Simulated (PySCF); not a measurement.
Species: C4H11N.
Numbering: `[CH3:1][C:2]([CH3:3])([CH3:4])[NH2:5]` (hydrogens: H6, H7, H8 on C1; H9, H10, H11 on C3; H12, H13, H14 on C4; H15, H16 on N5)

Torsions of this conformer, `[CH3:1][C:2]([CH3:3])([CH3:4])[NH2:5]`: H–N5–C2–C1 -58°, H–N5–C2–C1 58°.

The closed-shell ground state was solved at several levels (PySCF, density fitting, gas phase, non-relativistic). Geometry: PBE0-D3(BJ)/def2-SVP; no solvent, vibrations or thermal averaging.

```
           level  basis functions  HOMO (eV)  LUMO (eV)  gap (eV)  dipole (D)
wB97X-D/pcSseg-1              140      -8.72       2.96     11.68        1.29
 B3LYP/def2-SVPD              188      -6.69       0.23      6.92        1.23
  PBE0/def2-TZVP              221      -6.87       0.82      7.69        1.21
    LDA/pcSseg-1              140      -5.37       0.10      5.47        1.25
   BLYP/pcSseg-1              140      -5.15       0.33      5.48        1.18
      PBE0/6-31G               67      -6.30       2.12      8.42        1.53
```

Task: Estimate the row for KT2/pcSseg-1, a basis of 140 functions; the other rows only guide the guess.

Result: HOMO -5.44 eV, LUMO 0.19 eV, gap 5.63 eV, dipole 1.14 D.

Task: How far do the dipole and the HOMO energy spread over the levels?

Result: The dipole runs from 1.14 to 1.53 D (mean 1.26 D) and the HOMO from -8.72 to -5.15 eV.

Time and hardware: 7 timed runs behind this (inputs of 16 atoms) took 5.6 to 45 s of wall time each (median 20 s), on one thread of Arm Neoverse V1 (where recorded). Of these: PBE0/6-31G NMR shielding, 5.6 s; LDA/pcSseg-1 NMR shielding, 16 s; BLYP/pcSseg-1 NMR shielding, 22 s; TDDFT B3LYP/def2-SVPD, 45 s. Each time covers all that its run computed. Some hosts were shared with other jobs, which can slow a run.
